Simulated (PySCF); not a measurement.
Molecule: `C=COC=O`, C3H4O2.

Molfile (atoms numbered from 1):
```
C3H4O2
     RDKit          3D

  9  8  0  0  0  0  0  0  0  0999 V2000
   -1.6875    0.4814    0.1997 C   0  0  0  0  0  0  0  0  0  0  0  0
   -0.5313   -0.1719    0.1700 C   0  0  0  0  0  0  0  0  0  0  0  0
    0.6466    0.4990    0.3850 O   0  0  0  0  0  0  0  0  0  0  0  0
    1.7968   -0.1954    0.3326 C   0  0  0  0  0  0  0  0  0  0  0  0
    1.8975   -1.3658    0.1213 O   0  0  0  0  0  0  0  0  0  0  0  0
   -1.7263    1.5558    0.3912 H   0  0  0  0  0  0  0  0  0  0  0  0
   -2.6178   -0.0614    0.0309 H   0  0  0  0  0  0  0  0  0  0  0  0
   -0.4166   -1.2425   -0.0159 H   0  0  0  0  0  0  0  0  0  0  0  0
    2.6385    0.5007    0.5213 H   0  0  0  0  0  0  0  0  0  0  0  0
  1  2  2  0
  2  3  1  0
  3  4  1  0
  4  5  2  0
  1  6  1  0
  1  7  1  0
  2  8  1  0
  4  9  1  0
M  END
```

Geometry PBE0-D3(BJ)/def2-SVP throughout; GIAO in PySCF, gas phase, one conformer, non-relativistic; equivalent atoms averaged; functional PBE0.

Problem. How do the absolute shieldings σ depend on the basis set? (ppm; last column core-seconds on shared hosts with different chips, so compare them loosely)

Solution. 
| basis set | functions | C2 | C4 | C1 | O5 | O3 | H9 | H8 | H6 | H7 | core-s |
| --- | --- | --- | --- | --- | --- | --- | --- | --- | --- | --- | --- |
| STO-3G | 29 | 116.9 | 126.0 | 144.9 | -43.9 | 200.5 | 24.76 | 25.88 | 27.62 | 27.82 | 1.8 |
| 6-31G | 53 | 64.7 | 48.5 | 100.4 | -97.3 | 82.8 | 24.14 | 24.37 | 27.18 | 27.50 | 3.6 |
| pcSseg-0 | 53 | 42.5 | 24.8 | 81.1 | -141.4 | 70.5 | 24.36 | 24.75 | 27.28 | 27.66 | 2.8 |
| 6-31G* | 78 | 60.5 | 48.0 | 100.2 | -58.1 | 101.5 | 24.17 | 24.26 | 27.11 | 27.38 | 5 |
| def2-SVP | 90 | 56.4 | 44.3 | 96.9 | -71.8 | 97.2 | 24.03 | 23.82 | 26.37 | 26.72 | 5.9 |
| cc-pVDZ | 90 | 58.3 | 46.5 | 100.4 | -73.4 | 94.7 | 23.69 | 23.61 | 26.32 | 26.62 | 4.7 |
| pcSseg-1 | 105 | 37.9 | 24.7 | 80.9 | -111.3 | 67.6 | 23.54 | 23.45 | 26.03 | 26.39 | 6 |
| aug-cc-pVDZ | 151 | 56.4 | 40.7 | 98.6 | -61.9 | 92.0 | 23.30 | 23.23 | 26.19 | 26.53 | 9.3 |
| 6-311+G(2d,p) | 159 | 41.7 | 28.3 | 85.9 | -89.7 | 70.4 | 23.51 | 23.49 | 26.38 | 26.81 | 14 |
| def2-TZVP | 179 | 40.7 | 27.7 | 85.6 | -94.8 | 70.4 | 23.55 | 23.45 | 26.38 | 26.73 | 22 |
| cc-pVTZ | 206 | 42.6 | 29.2 | 86.8 | -93.7 | 73.8 | 23.43 | 23.26 | 26.21 | 26.51 | 14 |
| IGLO-III | 215 | 34.4 | 21.8 | 79.8 | -101.3 | 64.5 | 23.39 | 23.29 | 26.24 | 26.60 | 14 |
| pcSseg-2 | 236 | 33.6 | 20.7 | 78.9 | -104.4 | 64.4 | 23.32 | 23.18 | 26.06 | 26.43 | 17 |

Problem. Which nucleus moves most, in ppm?

Solution. O3 (ester alkoxy oxygen): from 64.4 ppm with pcSseg-2 to 200.5 ppm with STO-3G. The smallest spread is 1.43 ppm, at H7. Proton shifts span only some 12 ppm, so a few tenths of a ppm matter as much there as several ppm in carbon.

Problem. Taking the largest basis, pcSseg-2 (236 functions), as the yardstick, rank the others by their worst heavy-atom deviation.

Solution. IGLO-III 3.1 ppm (215 functions), pcSseg-1 6.9 ppm (105 functions), def2-TZVP 9.6 ppm (179 functions), cc-pVTZ 10.7 ppm (206 functions), 6-311+G(2d,p) 14.7 ppm (159 functions), cc-pVDZ 31.0 ppm (90 functions), 6-31G 31.1 ppm (53 functions), def2-SVP 32.8 ppm (90 functions), pcSseg-0 37.0 ppm (53 functions), aug-cc-pVDZ 42.5 ppm (151 functions), 6-31G* 46.3 ppm (78 functions), STO-3G 136.1 ppm (29 functions).

A small basis that lands close on one nucleus may do so by chance; judge by the trend and by all nuclei.

Hardware for the timed runs behind this: one thread of Arm Neoverse V1 (where recorded). Some machines were shared with other jobs.
